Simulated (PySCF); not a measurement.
Isomers of C4H8. Gas-phase values, no solvent. One relaxed conformer stands for each flexible species; it need not be the lowest. Strings in code marks are SMILES.

All values below come from PBE0-D3(BJ)/def2-TZVP (PySCF). 

| species | HOMO–LUMO gap (eV) | HOMO (eV) | dipole moment (D) |
|---|---|---|---|
| `CC1CC1` | 9.47 | -7.89 | 0.14 |
| `C=CCC` (C–C–C–C torsion 120°) | 7.76 | -7.37 | – |
| `C=C(C)C` | 7.60 | -7.04 | 0.58 |
| `C/C=C/C` | 7.64 | -6.90 | 0.00 |
| `C(/C)=C/C` | 7.70 | -6.90 | 0.24 |
| `C1CCC1` | 9.96 | -8.57 | 0.00 |
